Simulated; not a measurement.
Relaxation of C5H9Cl (15 atoms, charge 0, multiplicity 1), to a largest force component of 0.015 eV/Å in at most 40 steps.

These are results of RKS B3LYP/STO-3G, not measurements.

```xyz
15
Properties=species:S:1:pos:R:3
C -1.808 0.299 1.318
C -1.374 0.217 0.062
C -0.418 -0.832 -0.381
Cl -1.102 -1.828 -1.627
C 0.915 -0.254 -0.952
C 1.718 0.542 0.102
H -2.543 1.129 1.550
H -1.525 -0.312 2.100
H -1.700 0.937 -0.659
H -0.149 -1.509 0.485
H 0.688 0.417 -1.762
H 1.562 -1.050 -1.303
H 1.901 -0.078 0.952
H 2.638 0.876 -0.314
H 1.176 1.395 0.459
```

Q: Where does it end, and by what steps?

A: It converged. The force dipped under the threshold on the way, but the program's further checks kept it going. Limits of this set-up: minimal basis. After 13 steps the energy has fallen by 0.632 eV; H8 moved furthest, 0.20 Å.

```json
{"step": "0", "energy less start (eV)": "0.0000", "largest force component (eV/Å)": "3.559", "accepted": "yes"}
{"step": "1", "energy less start (eV)": "-0.5522", "largest force component (eV/Å)": "1.286", "accepted": "yes"}
{"step": "2", "energy less start (eV)": "-0.5781", "largest force component (eV/Å)": "0.547", "accepted": "yes"}
{"step": "3", "energy less start (eV)": "-0.5360", "largest force component (eV/Å)": "0.607", "accepted": "no"}
{"step": "4", "energy less start (eV)": "-0.6251", "largest force component (eV/Å)": "0.316", "accepted": "yes"}
{"step": "5", "energy less start (eV)": "-0.6276", "largest force component (eV/Å)": "0.184", "accepted": "yes"}
{"step": "6", "energy less start (eV)": "-0.6302", "largest force component (eV/Å)": "0.037", "accepted": "yes"}
{"step": "7", "energy less start (eV)": "-0.6309", "largest force component (eV/Å)": "0.022", "accepted": "yes"}
{"step": "8", "energy less start (eV)": "-0.6315", "largest force component (eV/Å)": "0.041", "accepted": "yes"}
{"step": "9", "energy less start (eV)": "-0.6057", "largest force component (eV/Å)": "1.195", "accepted": "no"}
{"step": "10", "energy less start (eV)": "-0.6319", "largest force component (eV/Å)": "0.014", "accepted": "yes"}
{"step": "11", "energy less start (eV)": "-0.6323", "largest force component (eV/Å)": "0.036", "accepted": "yes"}
{"step": "12", "energy less start (eV)": "-0.6324", "largest force component (eV/Å)": "0.025", "accepted": "yes"}
{"step": "13", "energy less start (eV)": "-0.6324", "largest force component (eV/Å)": "0.014", "accepted": "yes"}
```

```xyz
15
Properties=species:S:1:pos:R:3
C -1.919 0.317 1.313
C -1.364 0.265 0.096
C -0.370 -0.816 -0.332
Cl -1.200 -1.915 -1.609
C 0.948 -0.247 -0.955
C 1.773 0.558 0.093
H -2.625 1.109 1.591
H -1.691 -0.427 2.087
H -1.607 1.016 -0.670
H -0.141 -1.489 0.518
H 0.689 0.399 -1.811
H 1.548 -1.091 -1.337
H 2.058 -0.084 0.940
H 2.690 0.947 -0.373
H 1.189 1.407 0.479
```

Run time: 28 s on 1 thread of Intel(R) Xeon(R) 6975P-C (Granite Rapids), on a shared host, peak memory 0.13 GiB.
